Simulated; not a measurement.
Born–Oppenheimer molecular dynamics of C$_{2}$H$_{7}$B (10 atoms, charge 0, multiplicity 1). It starts from a rough guess of a transition structure, not a stationary point.

All numbers below come from an electronic-structure code, UKS PBE-D4/6-31G.

| Property | Result |
| --- | --- |
| ensemble | NVE (velocity Verlet) |
| time step | 0.5 fs |
| steps asked | 150 |
| starting velocities drawn for | 300 K |
| seed | 549200 |

Frames 2.5 fs apart, positions in Å.

Velocities at 15.0 fs (Å/ps):

```
B 13.82 -4.46 -0.21
H -10.01 -80.96 -5.80
C 5.79 4.26 -2.04
H -135.51 66.21 43.44
C -3.99 -1.86 -1.68
H 0.65 24.99 2.32
H -26.97 -28.52 2.96
H 12.97 10.87 7.96
H -17.36 12.56 -5.27
H 6.67 13.96 0.88
```

```xyz
10
Properties=species:S:1:pos:R:3 time_fs=15.0 energy_less_start_eV=-1.663 T=1908
B 0.234 -0.279 -0.295
H 1.143 -1.073 -0.801
C -0.986 0.404 -1.032
H -0.411 1.299 -0.819
C 0.444 -0.385 1.284
H -1.720 0.939 -0.426
H -1.232 0.244 -2.102
H 1.013 -1.383 1.297
H -0.468 -0.351 1.932
H 1.230 0.286 1.691
10
Properties=species:S:1:pos:R:3 time_fs=17.5 energy_less_start_eV=-1.183 T=1443
B 0.267 -0.296 -0.296
H 1.083 -1.223 -0.823
C -0.969 0.414 -1.035
H -0.691 1.514 -0.754
C 0.436 -0.390 1.279
H -1.767 0.950 -0.410
H -1.291 0.185 -2.074
H 1.015 -1.340 1.337
H -0.491 -0.323 1.908
H 1.232 0.322 1.689
10
Properties=species:S:1:pos:R:3 time_fs=20.0 energy_less_start_eV=-1.271 T=1528
B 0.294 -0.324 -0.299
H 0.958 -1.263 -0.850
C -0.948 0.433 -1.030
H -0.872 1.724 -0.803
C 0.435 -0.392 1.275
H -1.872 0.816 -0.387
H -1.330 0.161 -2.019
H 0.975 -1.307 1.420
H -0.480 -0.303 1.865
H 1.187 0.348 1.673
10
Properties=species:S:1:pos:R:3 time_fs=22.5 energy_less_start_eV=-1.726 T=1967
B 0.309 -0.356 -0.305
H 0.811 -1.228 -0.891
C -0.928 0.470 -1.012
H -0.977 1.794 -0.952
C 0.439 -0.387 1.269
H -1.943 0.543 -0.374
H -1.345 0.161 -1.977
H 0.934 -1.334 1.543
H -0.481 -0.283 1.825
H 1.116 0.378 1.647
10
Properties=species:S:1:pos:R:3 time_fs=25.0 energy_less_start_eV=-2.135 T=2359
B 0.307 -0.383 -0.308
H 0.712 -1.212 -0.984
C -0.917 0.522 -0.985
H -1.017 1.679 -1.137
C 0.449 -0.384 1.260
H -1.913 0.209 -0.379
H -1.324 0.168 -1.965
H 0.887 -1.368 1.677
H -0.520 -0.256 1.792
H 1.064 0.441 1.631
10
Properties=species:S:1:pos:R:3 time_fs=27.5 energy_less_start_eV=-1.352 T=1609
B 0.289 -0.400 -0.309
H 0.673 -1.250 -1.125
C -0.917 0.572 -0.955
H -1.021 1.503 -1.279
C 0.461 -0.388 1.254
H -1.777 -0.076 -0.401
H -1.243 0.163 -1.968
H 0.828 -1.336 1.780
H -0.559 -0.223 1.739
H 1.035 0.520 1.621
10
Properties=species:S:1:pos:R:3 time_fs=30.0 energy_less_start_eV=-0.950 T=1214
B 0.262 -0.411 -0.316
H 0.649 -1.275 -1.226
C -0.919 0.586 -0.926
H -1.047 1.570 -1.377
C 0.471 -0.394 1.254
H -1.591 -0.229 -0.434
H -1.100 0.129 -1.967
H 0.779 -1.250 1.842
H -0.566 -0.189 1.654
H 1.002 0.559 1.595
10
Properties=species:S:1:pos:R:3 time_fs=32.5 energy_less_start_eV=-0.534 T=817
B 0.235 -0.419 -0.330
H 0.611 -1.251 -1.236
C -0.916 0.576 -0.907
H -1.104 1.717 -1.361
C 0.477 -0.393 1.256
H -1.463 -0.256 -0.450
H -0.916 0.089 -1.949
H 0.775 -1.191 1.896
H -0.555 -0.155 1.559
H 0.966 0.548 1.548
10
Properties=species:S:1:pos:R:3 time_fs=35.0 energy_less_start_eV=-0.908 T=1177
B 0.213 -0.423 -0.345
H 0.560 -1.200 -1.167
C -0.901 0.565 -0.911
H -1.164 1.722 -1.184
C 0.476 -0.387 1.252
H -1.484 -0.235 -0.418
H -0.737 0.088 -1.914
H 0.817 -1.188 1.954
H -0.567 -0.123 1.491
H 0.961 0.543 1.497
10
Properties=species:S:1:pos:R:3 time_fs=37.5 energy_less_start_eV=-1.418 T=1669
B 0.197 -0.419 -0.349
H 0.530 -1.194 -1.100
C -0.879 0.554 -0.930
H -1.206 1.575 -0.897
C 0.471 -0.382 1.244
H -1.625 -0.177 -0.376
H -0.618 0.143 -1.902
H 0.861 -1.181 1.963
H -0.595 -0.101 1.474
H 1.002 0.577 1.456
10
Properties=species:S:1:pos:R:3 time_fs=40.0 energy_less_start_eV=-1.649 T=1892
B 0.185 -0.407 -0.335
H 0.546 -1.279 -1.088
C -0.854 0.531 -0.949
H -1.239 1.454 -0.575
C 0.463 -0.376 1.235
H -1.766 -0.068 -0.408
H -0.592 0.249 -1.965
H 0.884 -1.143 1.903
H -0.598 -0.098 1.513
H 1.050 0.600 1.417
10
Properties=species:S:1:pos:R:3 time_fs=42.5 energy_less_start_eV=-1.723 T=1965
B 0.178 -0.400 -0.309
H 0.583 -1.373 -1.076
C -0.836 0.497 -0.962
H -1.229 1.420 -0.279
C 0.453 -0.361 1.225
H -1.839 0.045 -0.550
H -0.663 0.417 -2.082
H 0.904 -1.121 1.814
H -0.563 -0.109 1.601
H 1.069 0.573 1.377
```

Of the whole run (75 fs, mean temperature of the second half 1728 K): The conserved energy stayed within 0.86 meV per atom of its start (net change -0.38 meV per atom), so the integration is sound. The system heated up, since it started high on the potential surface and ran downhill. A run of 0.075 ps of so small a system gives no equilibrium averages. The orbitals stay closed-shell, which can raise the energy where a bond breaks towards radicals; this wasn't checked here. Limits of this set-up: no polarisation functions.

Run time: 4.7 min on 1 thread of Arm Neoverse V1, with other jobs on the host, peak memory 0.11 GiB.
